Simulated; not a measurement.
# Volume per atom (Å³)

A. B (R-3m)
B. Be (hcp, P6₃/mmc)
C. Ni (fcc, Fm-3m), parallel moments
D. Fe (bcc, Im-3m), parallel moments
E. Cu (fcc, Fm-3m)
F. W (bcc, Im-3m)
G. Pb (fcc, Fm-3m)

Plane-wave PAW calculations with the program, its PAW set soft_1. Each column's cells are at rest at that level. No structure search was made; lower ones may exist.

| cell | PBE | r2SCAN (own geometry) |
|---|---|---|
| A | 7.24 | 7.22 |
| B | 7.91 | 7.90 |
| C | 10.91 | (withheld) |
| D | 11.35 | (withheld) |
| E | 11.95 | (withheld) |
| F | 16.14 | (withheld) |
| G | 32.05 | (withheld) |

Question: Some entries are withheld; supply them.

Answer: 
- C, r2SCAN (own geometry): 10.54
- D, r2SCAN (own geometry): 11.78
- E, r2SCAN (own geometry): 11.46
- F, r2SCAN (own geometry): 15.92
- G, r2SCAN (own geometry): 31.16
